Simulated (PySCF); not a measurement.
# AlH2Cl (SMILES [H][Al]([H])[Cl]) at CCSDT(Q)/STO-3G

What is the energy change on altering one bond length of AlH2Cl at CCSDT(Q)/STO-3G? The job is set up through a Python script.

Program for the calculation: PySCF 2.14.0.

9 further runs of the same task are left out: 9 set aside as unsound or not needed.

## Step 1: The structure to begin with

AlH2Cl: 4 atoms, total charge 0, spin state singlet. SMILES: `[H][Al]([H])[Cl]`. The shape comes from GFN2-xTB, which is rough for such elements, and wasn't checked as a minimum.

Bond lengths: Al1–Cl4 2.014 Å, Al1–H2 1.538 Å, Al1–H3 1.538 Å. Angles: H2–Al1–Cl4 121.9°, H3–Al1–Cl4 121.9°, H2–Al1–H3 116.1°.

## Step 2: A single-point energy at CCSDT(Q)/STO-3G

Input file job.py:

```python
from pyscf import gto, scf, cc

mol = gto.M(
    atom='''
Al     0.049780     0.082930    -0.002200
H      1.587020     0.109500     0.013310
H     -0.651090     1.451440    -0.019500
Cl    -0.985710    -1.643880     0.008400
''',
    basis='sto-3g',
    charge=0,
    max_memory=1860,
    spin=0,
    verbose=3,
)

calc0 = scf.RHF(mol)
calc0.conv_tol = 1e-10
calc0.kernel()
if not calc0.converged:
    calc0 = calc0.newton().run(calc0.mo_coeff, calc0.mo_occ)

mycc = cc.CCSDT(calc0, frozen=10)
mycc.kernel()
e_bracket, e_q = mycc.ccsdt_q()
energy = mycc.e_tot + e_q
print(f'total energy: {energy:.8f} hartree')
```

On the command line:

```sh
$ OMP_NUM_THREADS=1 python job.py
```

Output:

```text
converged SCF energy = -694.830607383862
_make_eris_incore_RCCSDT

WARN: A large `blksize` is being used, which may cause large memory consumption
      for storing contraction intermediates. If memory is sufficient, consider using
      `pyscf.cc.rccsdt_highm.RCCSDT` instead.

WARN: A large `blksize_oovv` is being used, which may cause large memory consumption
      for storing contraction intermediates. If memory is sufficient, consider using
      `pyscf.cc.rccsdt_highm.RCCSDT` instead.

WARN: A large `blksize_oooo` is being used, which may cause large memory consumption
      for storing contraction intermediates. If memory is sufficient, consider using
      `pyscf.cc.rccsdt_highm.RCCSDT` instead.

RCCSDT converged
E(RCCSDT) = -694.8773845171449   E_corr = -0.04677713328295891
E_corr(same-spin) = -0.00244293730061842
E_corr(oppo-spin) = -0.0443341959823405
_make_eris_incore_RCCSDT
total energy: -694.87738907 hartree
```

Run time: 0.93 s. Hardware: 1 thread of Arm Neoverse V2, shared host; peak memory 0.1 GiB.

## Step 3: The distorted shape, same level

Input file mol.xyz:

```xyz
4

Al    -1.180026     0.061674    -0.014608
H      1.587020     0.109500     0.013310
H     -1.880896     1.430184    -0.031908
Cl    -2.215516    -1.665136    -0.004008
```

Input file input.py:

```python
from pyscf import gto, cc

system = gto.M(
    atom='mol.xyz',
    basis='sto-3g',
    max_memory=1860,
    verbose=4,
)

myscf = system.RHF()
myscf.conv_tol = 1e-10
myscf.kernel()
if not myscf.converged:
    myscf = myscf.newton().run(myscf.mo_coeff, myscf.mo_occ)

mycc = cc.CCSDT(myscf, frozen=10)
mycc.kernel()
e_bracket, e_q = mycc.ccsdt_q()
e_tot = mycc.e_tot + e_q
print(f'total energy: {e_tot:.8f} hartree')
```

On the command line:

```sh
$ OMP_NUM_THREADS=1 python input.py
```

Output:

```text
PySCF version 2.14.0

[INPUT] num. atoms = 4
[INPUT] num. electrons = 32
[INPUT] charge = 0
[INPUT] spin (= nelec alpha-beta = 2S) = 0
[INPUT] symmetry False subgroup None
[INPUT] Mole.unit = angstrom
[INPUT] Symbol           X                Y                Z      unit          X                Y                Z       unit  Magmom
[INPUT]  1 Al    -1.180026000000   0.061674000000  -0.014608000000 AA   -2.229925959866   0.116546969006  -0.027605119228 Bohr   0.0
[INPUT]  2 H      1.587020000000   0.109500000000   0.013310000000 AA    2.999033154207   0.206925010640   0.025152254718 Bohr   0.0
[INPUT]  3 H     -1.880896000000   1.430184000000  -0.031908000000 AA   -3.554378308790   2.702656067735  -0.060297381183 Bohr   0.0
[INPUT]  4 Cl    -2.215516000000  -1.665136000000  -0.004008000000 AA   -4.186718464592  -3.146651000154  -0.007574022307 Bohr   0.0

[... 42 lines left out ...]
converged SCF energy = -694.585040070099
[... 16 lines left out ...]
WARN: A large `blksize` is being used, which may cause large memory consumption
[... 3 lines left out ...]
WARN: A large `blksize_oovv` is being used, which may cause large memory consumption
[... 3 lines left out ...]
WARN: A large `blksize_oooo` is being used, which may cause large memory consumption
[... 13 lines left out ...]
Init t2, MP2 energy = -694.660812154927  E_corr(MP2) -0.075772084828
[... 16 lines left out ...]
RCCSDT converged
[... 5 lines left out ...]
total energy: -694.71727939 hartree
```

Run time: 1 s. Hardware: 1 thread of Arm Neoverse V2, shared host; peak memory 0.12 GiB.

## Step 4: Results

At CCSDT(Q)/STO-3G, 10 core orbitals frozen:

| quantity | value |
| --- | --- |
| first shape: total energy | -694.87739 Eh |
| first shape: dipole moment (Hartree–Fock density) | 2.31 D |
| first shape: HOMO energy (Hartree–Fock orbitals) | -9.39 eV |
| first shape: LUMO energy (Hartree–Fock orbitals) | 7.94 eV |
| first shape: HOMO–LUMO gap (Hartree–Fock orbitals) | 17.34 eV |
| first shape: correlation energy (10 core orbitals frozen) | -46.8 mEh |
| first shape: T1 diagnostic | 0.007 |
| distorted shape: total energy | -694.71728 Eh |
| distorted shape: dipole moment (Hartree–Fock density) | 2.13 D |
| distorted shape: HOMO energy (Hartree–Fock orbitals) | -4.93 eV |
| distorted shape: LUMO energy (Hartree–Fock orbitals) | 4.13 eV |
| distorted shape: HOMO–LUMO gap (Hartree–Fock orbitals) | 9.06 eV |
| distorted shape: correlation energy (10 core orbitals frozen) | -132.2 mEh |
| distorted shape: T1 diagnostic | 0.039 |
| energy change with the Al1–H2 bond stretched from 1.538 to 2.768 Å | 4.357 eV |

With the Al1–H2 bond stretched from 1.538 to 2.768 Å the energy rises by 4.36 eV (420 kJ/mol). The first shape isn't relaxed at this level, so the change isn't measured from a minimum. The minimal basis adds a large error of its own. Mulliken charges (first shape) of the mean-field density run from -0.50 on Cl4 to +1.00 on Al1. The T1 diagnostic (distorted shape) of 0.039 is above the customary mark for such species, so a single reference may not serve.
